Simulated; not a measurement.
System: rock-salt CsF. Method: BLYP (plane waves, PAW).

Run with plane-wave cutoff 520 eV, 10×10×10 k mesh, Fermi–Dirac smearing 0.01 eV, scalar-relativistic PAW data made under PBE.

Pressure at four volumes; x = ln(V/30.041 Å³). One pressure is withheld.

```tsv
V (Å³/atom)	x	P (GPa)
28.238	-0.0619	?
28.839	-0.0408	0.857
30.041	0.0000	0.000
31.843	0.0583	-0.948
```

Pass a parabola P(x) through the three rows shown, estimate the bulk modulus and its pressure derivative near zero pressure, and predict the withheld pressure.

Slopes between the rows: (0.000 − (0.857))/(0.0000 − (-0.0408)) = -21.00 and (-0.948 − (0.000))/(0.0583 − (0.0000)) = -16.26 GPa. Their difference over the span 0.0991 is c = 4.74/0.0991 = 47.8 GPa, so P(x) = 0.857 + (-21.00)(x − (-0.0408)) + 47.8 (x − (-0.0408))(x − (0.0000)). At the middle row B = −dP/dx = −[-21.00 + 47.8 × 0.0408] = 19.0 GPa, and B′ = dB/dP = 2c/B = 5.0. At x = -0.0619 the parabola gives 1.363 GPa; the run gives 1.372 GPa. The Birch–Murnaghan fit to the energies at all volumes has B0 = 18.9 GPa and B′ = 5.1.

Note: the cell is over a tenth larger than the published one (another phase or state, or a fault of the published cell, is possible).

Spin–orbit coupling is not included.
